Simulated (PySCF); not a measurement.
# MP2/def2-SVP run of Si2PH7 (SMILES [SiH3]P[SiH3])

What is the vertical ionisation energy of Si2PH7 at MP2/def2-SVP? 

Program for the calculation: PySCF 2.14.0.

4 further runs of the same task are left out: 4 set aside as unsound or not needed.

## Step 1: Starting point

Si2PH7 has 10 atoms, charge 0, and is taken as a singlet. SMILES: `[SiH3]P[SiH3]`. The shape is that of a PBE0-D4/def2-TZVP optimisation.

Bond lengths: Si1–P2 2.250 Å, P2–Si3 2.250 Å, Si1–H4 1.486 Å, Si1–H5 1.487 Å, Si1–H6 1.486 Å, P2–H7 1.422 Å, Si3–H8 1.486 Å, Si3–H9 1.486 Å, Si3–H10 1.487 Å. Some angles: Si1–P2–Si3 95.8°, Si1–P2–H7 94.6°, Si3–P2–H7 94.6°, P2–Si1–H4 108.7°, P2–Si1–H5 113.6°, P2–Si1–H6 107.4°, P2–Si3–H8 108.7°, P2–Si3–H9 107.4°, P2–Si3–H10 113.6°, H4–Si1–H5 109.0°.

## Step 2: The energy at MP2/def2-SVP

Input file calc.py:

```python
from pyscf import gto, mp

molecule = gto.M(
    atom=[
    ('Si', (-1.293600, 0.739000, -0.772200)),
    ('P', (-0.480900, -1.286900, -0.226900)),
    ('Si', (1.218600, -0.517700, 1.031000)),
    ('H', (-2.304600, 0.574000, -1.848800)),
    ('H', (-0.250300, 1.695000, -1.230100)),
    ('H', (-1.956000, 1.292600, 0.437500)),
    ('H', (0.301300, -1.417200, -1.407700)),
    ('H', (2.134200, -1.647000, 1.338800)),
    ('H', (0.636600, -0.003100, 2.298000)),
    ('H', (1.994800, 0.571500, 0.380300)),
],
    verbose=3,
    max_memory=1860,
    basis='def2-svp',
    charge=0,
)

mf = molecule.RHF()
mf.conv_tol = 1e-10
mf.kernel()
if not mf.converged:
    mf = mf.newton().run(mf.mo_coeff, mf.mo_occ)

pt = mp.MP2(mf).run()
e_final = pt.e_tot
print(f'total energy: {e_final:.8f} hartree')
```

Launch:

```
$ OMP_NUM_THREADS=1 python calc.py
```

What it wrote:

```text
converged SCF energy = -922.388103441092
E(RMP2) = -922.746952750701  E_corr = -0.35884930960837
E(SCS-RMP2) = -922.762258095043  E_corr = -0.374154653950156
total energy: -922.74695275 hartree
```

Wall time 2.4 s (1 thread of Arm Neoverse V1, shared host); peak memory 0.24 GiB.

## Step 3: The doublet cation

Input file input.py:

```python
from pyscf import gto, scf, mp

mol = gto.Mole()
mol.atom = '''
Si    -2.444550     1.396508    -1.459247
P     -0.908769    -2.431889    -0.428779
Si     2.302820    -0.978311     1.948308
H     -4.355063     1.084703    -3.493726
H     -0.472998     3.203086    -2.324552
H     -3.696304     2.442660     0.826755
H      0.569374    -2.678120    -2.660167
H      4.033053    -3.112379     2.529965
H      1.203000    -0.005858     4.342591
H      3.769626     1.079978     0.718663
'''
mol.spin = 1
mol.verbose = 4
mol.charge = 1
mol.max_memory = 1860
mol.unit = 'bohr'
mol.basis = 'def2-svp'
mol.build()

hf = scf.UHF(mol)
hf.conv_tol = 1e-10
hf.kernel()
if not hf.converged:
    hf = hf.newton().run(hf.mo_coeff, hf.mo_occ)

pt = mp.MP2(hf).run()
e_final = pt.e_tot
print(f'total energy: {e_final:.8f} hartree')
```

Launch:

```
$ OMP_NUM_THREADS=1 python input.py
```

What it wrote:

```text
PySCF version 2.14.0

[INPUT] num. atoms = 10
[INPUT] num. electrons = 49
[INPUT] charge = 1
[INPUT] spin (= nelec alpha-beta = 2S) = 1
[INPUT] symmetry False subgroup None
[INPUT] Mole.unit = bohr
[INPUT] Symbol           X                Y                Z      unit          X                Y                Z       unit  Magmom
[INPUT]  1 Si    -1.293600150954   0.739000208467  -0.772200257503 AA   -2.444550000000   1.396508000000  -1.459247000000 Bohr   0.0
[INPUT]  2 P     -0.480899844791  -1.286900238287  -0.226900075321 AA   -0.908769000000  -2.431889000000  -0.428779000000 Bohr   0.0
[INPUT]  3 Si     1.218599864851  -0.517699886392   1.031000193453 AA    2.302820000000  -0.978311000000   1.948308000000 Bohr   0.0
[INPUT]  4 H     -2.304600091721   0.574000108217  -1.848800180399 AA   -4.355063000000   1.084703000000  -3.493726000000 Bohr   0.0
[INPUT]  5 H     -0.250299762411   1.695000115817  -1.230099943999 AA   -0.472998000000   3.203086000000  -2.324552000000 Bohr   0.0
[INPUT]  6 H     -1.955999841432   1.292600006026   0.437499905014 AA   -3.696304000000   2.442660000000   0.826755000000 Bohr   0.0
[INPUT]  7 H      0.301299745290  -1.417200072109  -1.407699753641 AA    0.569374000000  -2.678120000000  -2.660167000000 Bohr   0.0
[INPUT]  8 H      2.134199738033  -1.647000038546   1.338799822425 AA    4.033053000000  -3.112379000000   2.529965000000 Bohr   0.0
[INPUT]  9 H      0.636600184737  -0.003099920102   2.298000193546 AA    1.203000000000  -0.005858000000   4.342591000000 Bohr   0.0
[INPUT] 10 H      1.994800172892   0.571499745895   0.380300081931 AA    3.769626000000   1.079978000000   0.718663000000 Bohr   0.0

nuclear repulsion = 200.890485404077
number of shells = 45
number of NR pGTOs = 157
number of NR cGTOs = 89
basis = def2-svp
ecp = {}

******** <class 'pyscf.scf.uhf.UHF'> ********
method = UHF
initial guess = minao
damping factor = 0
level_shift factor = 0
DIIS = <class 'pyscf.scf.diis.CDIIS'>
diis_start_cycle = 1
diis_space = 8
diis_damp = 0
SCF conv_tol = 1e-10
SCF conv_tol_grad = None
SCF max_cycles = 50
direct_scf = True
direct_scf_tol = 1e-13
number electrons alpha = 25  beta = 24
Set gradient conv threshold to 1e-05
init E= -922.028435252045
[... the frontier-level lines of each cycle are left out ...]

cycle= 1 E= -921.97441627705  delta_E= 0.054  |g|= 0.298  |ddm|= 1.89
cycle= 2 E= -922.059945853978  delta_E= -0.0855  |g|= 0.0895  |ddm|= 0.612
cycle= 3 E= -922.068772906504  delta_E= -0.00883  |g|= 0.0316  |ddm|= 0.157
cycle= 4 E= -922.07064974194  delta_E= -0.00188  |g|= 0.00984  |ddm|= 0.0799
cycle= 5 E= -922.070932825918  delta_E= -0.000283  |g|= 0.00459  |ddm|= 0.0279
cycle= 6 E= -922.071003779491  delta_E= -7.1e-05  |g|= 0.00248  |ddm|= 0.0141
cycle= 7 E= -922.071028884666  delta_E= -2.51e-05  |g|= 0.00117  |ddm|= 0.0102
cycle= 8 E= -922.071035197185  delta_E= -6.31e-06  |g|= 0.000366  |ddm|= 0.00661
cycle= 9 E= -922.071035708913  delta_E= -5.12e-07  |g|= 0.000154  |ddm|= 0.00165
cycle= 10 E= -922.071035797542  delta_E= -8.86e-08  |g|= 6.33e-05  |ddm|= 0.00064
cycle= 11 E= -922.07103581396  delta_E= -1.64e-08  |g|= 3.02e-05  |ddm|= 0.000251
cycle= 12 E= -922.071035817977  delta_E= -4.02e-09  |g|= 1.39e-05  |ddm|= 0.00013
cycle= 13 E= -922.071035818836  delta_E= -8.59e-10  |g|= 4.55e-06  |ddm|= 7.39e-05
cycle= 14 E= -922.071035818896  delta_E= -6.05e-11  |g|= 1.58e-06  |ddm|= 1.95e-05
Extra cycle  E= -922.071035818901  delta_E= -5e-12  |g|= 9.61e-07  |ddm|= 2.75e-06
converged SCF energy = -922.071035818901  <S^2> = 0.76035679  2S+1 = 2.0103301

******** <class 'pyscf.mp.ump2.UMP2'> ********
nocc = (np.int64(25), np.int64(24)), nmo = (89, 89)
E(UMP2) = -922.402213110193  E_corr = -0.331177291291564
E(SCS-UMP2) = -922.418372983971  E_corr = -0.347337165070379
E_corr(same-spin) = -0.0577795205532667
E_corr(oppo-spin) = -0.273397770738297
total energy: -922.40221311 hartree
```

Run time: 4.5 s. Hardware: 1 thread of Arm Neoverse V1, shared host; peak memory 0.29 GiB.

## Step 4: Summary of results

Level: MP2/def2-SVP.

```
                                                                  quantity          value
                                              singlet Si2PH7: total energy  -922.74695 Eh
                      singlet Si2PH7: dipole moment (Hartree–Fock density)         0.88 D
                       singlet Si2PH7: HOMO energy (Hartree–Fock orbitals)       -9.96 eV
                       singlet Si2PH7: LUMO energy (Hartree–Fock orbitals)        3.66 eV
                     singlet Si2PH7: HOMO–LUMO gap (Hartree–Fock orbitals)       13.61 eV
                                        singlet Si2PH7: correlation energy     -358.8 mEh
                                              doublet cation: total energy  -922.40221 Eh
doublet cation: HOMO energy (Hartree–Fock orbitals) (highest over α and β)      -17.08 eV
 doublet cation: LUMO energy (Hartree–Fock orbitals) (lowest over α and β)       -7.39 eV
                                        doublet cation: correlation energy     -331.2 mEh
                         doublet cation: ⟨S²⟩ of the reference determinant          0.760
                        vertical ionisation energy (to the doublet cation)       9.381 eV
```

**Reading.** The vertical ionisation energy comes to 9.38 eV (216 kcal/mol). Mulliken charges (singlet Si2PH7) of the mean-field density run from -0.33 on P2 to +0.52 on Si1; they depend strongly on the basis. Mulliken charges (doublet cation) of the mean-field density run from -0.03 on H6 to +0.48 on Si1.
